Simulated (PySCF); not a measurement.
**UCCSD(T)/STO-3G run of H2NO (SMILES N[O])**

Aim: the vertical ionisation energy of H2NO at UCCSD(T)/STO-3G, from 2 runs. The job is set up through a Python script.

The results are computed with PySCF 2.14.0.

12 further runs of the same task are left out: 3 that didn't finish, 9 set aside as unsound or not needed.

## (1) The molecule

H2NO: 4 atoms, total charge 0, spin state doublet. As SMILES, `N[O]`. The coordinates come from a GFN2-xTB relaxation.

Bond lengths: N1–O2 1.277 Å, N1–H3 1.017 Å, N1–H4 1.017 Å. Angles: O2–N1–H3 118.4°, O2–N1–H4 118.4°, H3–N1–H4 119.4°.

## (2) The energy at UCCSD(T)/STO-3G

The input, start.xyz:

```xyz
4
H2NO
N     -0.015110     0.041110    -0.107550
O      0.804330     0.357230     0.819800
H     -0.968410     0.390510    -0.050090
H      0.179190    -0.788850    -0.662160
```

The input, calc.py:

```python
from pyscf import gto, scf, cc

mol = gto.M(
    atom='start.xyz',
    spin=1,
    charge=0,
    basis='sto-3g',
    verbose=4,
    max_memory=1860,
)

mf = scf.UHF(mol)
mf.conv_tol = 1e-10
mf.kernel()
if not mf.converged:
    mf = mf.newton().run(mf.mo_coeff, mf.mo_occ)

mycc = cc.CCSD(mf, frozen=2)
mycc.kernel()
e_t = mycc.ccsd_t()
etot = mycc.e_tot + e_t
print(f'total energy: {etot:.8f} hartree')
```

Started as:

```bash
$ OMP_NUM_THREADS=1 python calc.py
```

The program printed:

```text
PySCF version 2.14.0

[INPUT] num. atoms = 4
[INPUT] num. electrons = 17
[INPUT] charge = 0
[INPUT] spin (= nelec alpha-beta = 2S) = 1
[INPUT] symmetry False subgroup None
[INPUT] Mole.unit = angstrom
[INPUT] Symbol           X                Y                Z      unit          X                Y                Z       unit  Magmom
[INPUT]  1 N     -0.015110000000   0.041110000000  -0.107550000000 AA   -0.028553761742   0.077686640981  -0.203240044697 Bohr   0.0
[INPUT]  2 O      0.804330000000   0.357230000000   0.819800000000 AA    1.519963413771   0.675066863478   1.549197476918 Bohr   0.0
[INPUT]  3 H     -0.968410000000   0.390510000000  -0.050090000000 AA   -1.830029676290   0.737956948904  -0.094656381579 Bohr   0.0
[INPUT]  4 H      0.179190000000  -0.788850000000  -0.662160000000 AA    0.338620024261  -1.490710453363  -1.251301050642 Bohr   0.0

[... 80 lines left out ...]
converged SCF energy = -128.674423829369  <S^2> = 0.75203001  2S+1 = 2.002029
[... 12 lines left out ...]
Init t2, MP2 energy = -0.0640023218223152
[... 14 lines left out ...]
UCCSD converged
[... 2 lines left out ...]
total energy: -128.76289667 hartree
```

Wall time 0.85 s (1 thread of Arm Neoverse V1, shared host); peak memory 0.1 GiB.

## (3) The singlet cation at the same level

The input, calc.py:

```python
from pyscf import gto, cc

mol = gto.M(
    atom=[
    ('N', (-0.015110, 0.041110, -0.107550)),
    ('O', (0.804330, 0.357230, 0.819800)),
    ('H', (-0.968410, 0.390510, -0.050090)),
    ('H', (0.179190, -0.788850, -0.662160)),
],
    charge=1,
    basis='sto-3g',
    spin=0,
    max_memory=1860,
    verbose=3,
)

mf = mol.RHF()
mf.conv_tol = 1e-10
mf.kernel()
if not mf.converged:
    mf = mf.newton().run(mf.mo_coeff, mf.mo_occ)

mycc = cc.CCSD(mf, frozen=2)
mycc.kernel()
e_t = mycc.ccsd_t()
energy = mycc.e_tot + e_t
print(f'total energy: {energy:.8f} hartree')
```

Started as:

```bash
$ OMP_NUM_THREADS=1 python calc.py
```

The program printed:

```text
converged SCF energy = -128.386268890567
E(CCSD) = -128.5533223773597  E_corr = -0.1670534867925737
CCSD(T) correction = -0.00322912385914592
total energy: -128.55655150 hartree
```

Run time: 0.93 s. Hardware: 1 thread of Arm Neoverse V1, shared host; peak memory 0.12 GiB.

## (4) What came out

Level: UCCSD(T)/STO-3G, 2 core orbitals frozen.

```
                                                                quantity          value
                                              doublet H2NO: total energy  -128.76290 Eh
                      doublet H2NO: dipole moment (Hartree–Fock density)         1.82 D
doublet H2NO: HOMO energy (Hartree–Fock orbitals) (highest over α and β)       -8.36 eV
 doublet H2NO: LUMO energy (Hartree–Fock orbitals) (lowest over α and β)       10.19 eV
               doublet H2NO: correlation energy (2 core orbitals frozen)      -88.5 mEh
                                            doublet H2NO: (T) correction      -0.99 mEh
                         doublet H2NO: ⟨S²⟩ of the reference determinant          0.752
                                             doublet H2NO: T1 diagnostic          0.022
                                            singlet cation: total energy  -128.55655 Eh
                     singlet cation: HOMO energy (Hartree–Fock orbitals)      -22.87 eV
                     singlet cation: LUMO energy (Hartree–Fock orbitals)       -6.40 eV
                   singlet cation: HOMO–LUMO gap (Hartree–Fock orbitals)       16.47 eV
             singlet cation: correlation energy (2 core orbitals frozen)     -170.3 mEh
                                          singlet cation: (T) correction      -3.23 mEh
                                           singlet cation: T1 diagnostic          0.026
                      vertical ionisation energy (to the singlet cation)       5.615 eV
```

Removing an electron at fixed nuclei costs 5.61 eV (542 kJ/mol). Only the singlet of the ionised species was computed; a triplet could lie lower. In a minimal basis such a difference can be off by several eV, whatever the method. Mulliken charges (doublet H2NO) of the mean-field density run from -0.31 on N1 to +0.19 on H3. The triples (doublet H2NO) make up 1.1 % of the correlation energy. The T1 diagnostic (singlet cation) of 0.026 is above the customary mark for such species, so a single reference may not serve.
